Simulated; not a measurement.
**Molecular dynamics of BH3O**

The input (input.yaml):

```yaml
crystal:
  periodic: [false, false, false]
  atoms:
    - { symbol: B, position_ang: [0.163601, -0.813431, 0.307479] }
    - { symbol: O, position_ang: [-0.447534, 0.267156, 0.927056] }
    - { symbol: H, position_ang: [-1.094673, -0.15441, 1.405245] }
    - { symbol: H, position_ang: [1.141954, -0.683902, -0.211278] }
    - { symbol: H, position_ang: [-0.182428, -1.913839, 0.241533] }
basis:
  gaussian: { orbitals: def2-SVP }
hamiltonian:
  xc: cam_b3lyp
  dispersion: d4
md:
  timestep: 0.5
  n_steps: 250
  ensemble: nvt_langevin
  temperature: 300.0
  initial_velocities: maxwell_boltzmann
  seed: 878089
  friction: 0.005
```

Run as:

```bash
$ dft run input.yaml --threads 1 --pin off --max-ram 2048MiB --backend cpu --events-out ev --progress --plain --runs-dir out
```

It goes on from the last frame of an earlier run, with new velocities.

Output, in part (step lines, the closing report, with atoms numbered from 0):

```
md step     0: t =     0.00 fs  T =   240.0 K  F+E_penalty+E_count = -2769.18249679 eV  E_kin = 0.155112 eV  (22 SCF iters)
md step     1: t =     0.50 fs  T =   297.0 K  F+E_penalty+E_count = -2769.21780700 eV  E_kin = 0.191983 eV  (24 SCF iters)
md step     2: t =     1.00 fs  T =   408.3 K  F+E_penalty+E_count = -2769.29417358 eV  E_kin = 0.263852 eV  (22 SCF iters)
md step     3: t =     1.50 fs  T =   549.7 K  F+E_penalty+E_count = -2769.37828145 eV  E_kin = 0.355301 eV  (22 SCF iters)
[... lines left out ...]
Total energy: -2769.33668925 eV, -101.7712462062 hartree
Atom 0 at    -0.190350    -0.873857     0.287621 Å, force    -0.371845    -4.861356    -0.342021 eV/Å
Atom 1 at    -0.249768     0.344089     0.627595 Å, force    -2.153170     4.758542     2.627784 eV/Å
Atom 2 at    -1.030782     0.547021     1.252384 Å, force     1.865156    -0.327171    -1.499760 eV/Å
Atom 3 at     0.779606    -1.171849    -0.413852 Å, force    -0.639489    -0.222820     0.191923 eV/Å
Atom 4 at    -1.098738    -1.670549     0.797728 Å, force     1.299347     0.652804    -0.977926 eV/Å
Dipole moment:    -0.274947     0.173135     0.227068 e Å
```

The steps, from the saved trajectory:

| time (fs) | T (K) | potential energy less start (eV) |
| --- | --- | --- |
| 0 | 240 | 0.000 |
| 4 | 581 | -0.273 |
| 8 | 492 | -0.220 |
| 12 | 405 | -0.172 |
| 16 | 665 | -0.313 |
| 20 | 587 | -0.260 |
| 24 | 640 | -0.306 |
| 28 | 424 | -0.183 |
| 32 | 620 | -0.339 |
| 36 | 553 | -0.316 |
| 40 | 393 | -0.245 |
| 44 | 490 | -0.265 |
| 48 | 340 | -0.188 |
| 52 | 452 | -0.273 |
| 56 | 217 | -0.154 |
| 60 | 373 | -0.287 |
| 64 | 398 | -0.313 |
| 68 | 260 | -0.222 |
| 72 | 444 | -0.347 |
| 76 | 454 | -0.360 |
| 80 | 442 | -0.376 |
| 84 | 422 | -0.358 |
| 88 | 334 | -0.286 |
| 92 | 490 | -0.355 |
| 96 | 501 | -0.359 |
| 100 | 205 | -0.187 |
| 104 | 471 | -0.362 |
| 108 | 358 | -0.310 |
| 112 | 190 | -0.201 |
| 116 | 437 | -0.320 |
| 120 | 476 | -0.350 |
| 124 | 406 | -0.284 |

All steps were run. The mean temperature of the second half is 30 % above the set value. A run of 0.12 ps of so small a system gives no equilibrium averages.

The same pairs are bonded in the first frame and the last. Pairs count as bonded within 1.25 times the sum of covalent radii (0.12 Å more for H–H).

Last frame:

```xyz
5
Properties=species:S:1:pos:R:3
B -0.190 -0.874 0.288
O -0.250 0.344 0.628
H -1.031 0.547 1.252
H 0.780 -1.172 -0.414
H -1.099 -1.671 0.798
```

Time of the run: 2.1 min on 1 thread of AMD EPYC 7R43 64-Core Processor (Zen 3) (shared host), peak memory 0.1 GiB.
